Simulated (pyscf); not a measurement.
**Routes from `[CH4]` + `[Cl][ZnH]`**

Candidate steps break at most two bonds and form at most two, but a saddle found can join other ends than those searched for and so change more bonds, as in the multi-bond step below. Each was searched with GFN2-xTB (tblite) first. PySCF, gas phase, ωB97X-D3(BJ)/def2-SVP geometries. Energies: ωB97M-D3(BJ)/def2-TZVP, kcal/mol, from the separated reactants, singlet surface; ΔG‡ with ideal gas, 1 atm, RRHO with modes under 100 cm⁻¹ raised to 100, one conformer, R ln 2 for chiral ones without a mode under 150 cm⁻¹.

```tsv
products	type	ΔE‡	ΔE	ΔG‡ 298 K	ΔG‡ 900 K	ν‡ (cm⁻¹)
H₃C–ZnH + HCl	four-centre exchange	48.8	+39.6	53.4	69.1	977i
H₃C–Zn–Cl + H₂	four-centre exchange (C–H, H–Zn broken, C–Zn, H–H formed)	57.2	+9.8	62.5	78.1	1703i
H₃C–Zn–Cl + H₂	multi-bond step (C–H, C–H, H–Zn broken, C–Zn, C–H, H–H formed)	109.4	+9.8	112.1	126.3	1243i
```

Plain bond fissions and candidates not yet searched are not listed, and one of them may be faster. Each barrier is that of the saddle found; lower ones may exist. Elements up to Kr have no core potential and no relativistic terms here.
